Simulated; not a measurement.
Atom: S, charge 0, multiplicity 3.

Basis-set convergence of Hartree-Fock and CCSD(T) correlation energies (hartree) with the program. Valence correlation only, unless marked. Open shells are spin-unrestricted. No spin-orbit coupling. Non-relativistic.

| basis | functions | E(HF) | E(corr, CCSD(T)) |
|---|---|---|---|
| def2-SVP | 18 | -397.36640 | -0.10150 |
| def2-TZVPP | 42 | -397.50200 | -0.14474 |
| def2-QZVPP | 70 | -397.51300 | -0.15570 |

Extrapolating the two largest sets (X = 3 and 4) as X^-3: E(corr) = (64·(-0.15570) - 27·(-0.14474))/37 = -0.1637 Eh, an estimate of the basis-set limit. The largest set recovers 95.1 % of it, the smallest 62.0 %.
